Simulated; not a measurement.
A nudged elastic band was laid between two geometries of AlCl$_{2}$H (4 atoms, charge 0, multiplicity 1).

These are results of RKS PBE-D4/def2-mTZVP, not measurements.

```json
{
 "movable images": "7",
 "climbing image": "yes",
 "spring": "5.0 eV/Å²",
 "optimiser": "quadratic models (default)",
 "start path": "through a guess of the saddle point",
 "force threshold": "0.03 eV/Å",
 "iteration limit": "60",
 "end points": "relaxed"
}
```

First end point:

```xyz
4
Properties=species:S:1:pos:R:3
Al 0.321 0.000 0.339
H 0.089 0.000 1.898
Cl 2.267 0.000 -0.457
Cl -1.310 0.000 -0.991
```

Last end point:

```xyz
4
Properties=species:S:1:pos:R:3
Al -0.667 0.000 -0.137
H 1.690 0.000 0.790
Cl 2.947 0.000 1.220
Cl -2.602 0.000 -1.083
```

What changes between the two ends?

Bonds broken: Al1–H2, Al1–Cl3. Bonds formed: H2–Cl3. AlCl2H becomes AlCl + ClH.

What energy profile does the band end with?

It converged. The highest image is number 4 of 0 to 8, 254.7 kJ/mol above the first end and 58.0 kJ/mol above the last; the last end lies 196.7 kJ/mol above the first. A vibrational analysis at the climbing image gives one clearly imaginary mode, 845i cm⁻¹: a first-order saddle point. The orbitals stay closed-shell, which can raise the energy where a bond breaks towards radicals; this wasn't checked here.

| image | path coordinate (Å) | energy (kJ/mol) | Al1–H2 (Å) | Al1–Cl3 (Å) | H2–Cl3 (Å) |
| --- | --- | --- | --- | --- | --- |
| 0 | 0.00 | 0.0 | 1.58 | 2.10 | 3.21 |
| 1 | 0.39 | 21.9 | 1.57 | 2.10 | 2.84 |
| 2 | 0.78 | 91.3 | 1.57 | 2.15 | 2.42 |
| 3 | 1.17 | 198.9 | 1.60 | 2.31 | 2.03 |
| 4 | 1.56 | 254.7 | 1.72 | 2.56 | 1.68 |
| 5 | 2.22 | 208.7 | 2.31 | 3.20 | 1.34 |
| 6 | 2.88 | 201.3 | 2.45 | 3.63 | 1.33 |
| 7 | 3.54 | 198.1 | 2.48 | 3.78 | 1.33 |
| 8 | 4.20 | 196.7 | 2.53 | 3.86 | 1.33 |

What is the geometry of the highest image?


```xyz
4
Properties=species:S:1:pos:R:3
Al -0.409 0.000 0.560
H 1.075 0.000 1.436
Cl 2.109 0.000 0.110
Cl -1.408 0.000 -1.317
```

What are the harmonic wavenumbers there?

845i, 98, 283, 356, 496, 1391 cm⁻¹.

The band took 10 iterations and roughly 50 core-seconds.

Time of the run: 26 s on 2 threads of Intel(R) Xeon(R) 6975P-C (Granite Rapids) (shared host), peak memory 0.14 GiB.
